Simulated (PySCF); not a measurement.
Donors bound to In(Cl)3. Gas-phase values, no solvent. One relaxed conformer stands for each flexible species; it need not be the lowest. Strings in code marks are SMILES.

All values below come from B3LYP-D3(BJ)/def2-TZVP // B3LYP-D3(BJ)/def2-SVP (PySCF 2.14.0). B3LYP has the VWN-RPA correlation part, as in Gaussian. Delta-SCF ions had no search for a lower state. 

A: adduct with CH3OH ([In(Cl)3(CH3OH)])
B: adduct with CH3CN ([In(Cl)3(CH3CN)])
C: free base O(CH3)2 (`COC`)
D: free base CH3CN (`CC#N`)
E: free Lewis acid (`[Cl][In]([Cl])[Cl]`)
F: adduct with N(CH3)3

### Question
A design calls for the lowest HOMO–LUMO gap in this set. Which member fits?

### Answer
E (5.58 eV); next is A (5.99 eV).
